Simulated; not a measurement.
The first iterations of a band of AlFH₂ (4 atoms, charge 0, multiplicity 1).

The calculation used an electronic-structure code, RKS PBE-D4/def2-TZVP.

```
movable images  : 5
climbing image  : yes
spring          : 5.0 eV/Å²
optimiser       : quadratic models (default)
start path      : through a guess of the saddle point
force threshold : 0.05 eV/Å
iteration limit : 60
end points      : relaxed
```

First end point:

```xyz
4
Properties=species:S:1:pos:R:3
Al 0.402 0.000 0.173
F 0.444 0.000 1.841
H 1.798 0.000 -0.578
H -1.032 0.000 -0.505
```

Last end point:

```xyz
4
Properties=species:S:1:pos:R:3
Al 0.062 0.000 -0.872
F 1.168 0.000 1.361
H 1.870 0.000 0.718
H -1.488 0.000 -0.276
```

| iteration | highest image above the first end (eV) | largest band force component (eV/Å) |
| --- | --- | --- |
| 1 | 3.648 | 3.729 |
| 2 | 3.389 | 2.232 |

Does the band converge within its limit, and where does its top end?

It converged. It ended after 7 iterations with the highest image 3.075 eV above the first end. Neighbouring images differ by up to 1.3 eV, so the band resolves the path poorly. A vibrational analysis at the climbing image gives one clearly imaginary mode, 996i cm⁻¹: a first-order saddle point. The orbitals stay closed-shell, which can raise the energy where a bond breaks towards radicals; this wasn't checked here.

Time of the run: 41 s on 1 thread of Arm Neoverse V1, with other jobs on the host, peak memory 0.11 GiB.
